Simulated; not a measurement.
Job for the program: R-B2PLYP/def2-TZVPPD on H2O (SMILES O). Files ending in .json are basis or fitting sets from the Basis Set Exchange.

Input:
```yaml
crystal:
  periodic: [false, false, false]
  atoms:
    - {symbol: O, position_ang: [-0.03098846, 0.48258715, 0.03750103]}
    - {symbol: H, position_ang: [-0.75444394, 0.09814165, -0.46915380]}
    - {symbol: H, position_ang: [0.77515782, 0.20624057, -0.41157500]}
basis:
  gaussian:
    orbitals: def2-TZVPPD.json
hamiltonian:
  xc: {name: B2PLYP}
magnetization: {spin_polarized: false}
correlation: {electrons: outside_noble_gas}
scf: {lower_state_search: off}
```

The log:

```
WARN dft: RAYON_NUM_THREADS=1 ignored (pool sized by the plan → 1); use --threads N
Functional definition: B2PLYP
these checks for a lower state are left out or cut short: stability, starts, cluster_reference, orbital_swaps, neighbouring_geometries, increment
integrals: 0.02 GiB planned
427 factors; integrals over basis functions are off by at most 1.3e-3 eV
mean field: 0.13 GiB planned
mean field evaluation 1: about -2074.0520 eV, gradient 4.4e1 eV
mean field evaluation 2: about -2074.0528 eV, gradient 4.4e1 eV
mean field evaluation 4: about -2077.0876 eV, gradient 1.2e0 eV
mean field evaluation 8: about -2077.0915 eV, gradient 6.6e-3 eV
mean field -2077.09145679 eV, -76.3317031341 hartree, gradient 6.0e-6 eV, S^2 0.000000; 0 other end points of the search recorded, 0 dependent functions left out
1 core orbitals not correlated
reference -2077.09157304 eV, -76.3317074062 hartree; 4, 4 occupied and 69, 69 virtual orbitals, 427 factors
second order -8.53641063 eV of doubles, -0.00000000 eV of singles
Total energy: -2079.39640391 eV, -76.4164083783 hartree
Checks for a lower state left out: stability, starts, cluster_reference, orbital_swaps, neighbouring_geometries, increment
```

Self-consistency was reached.

Cost: around 0.5 core-seconds (rough).
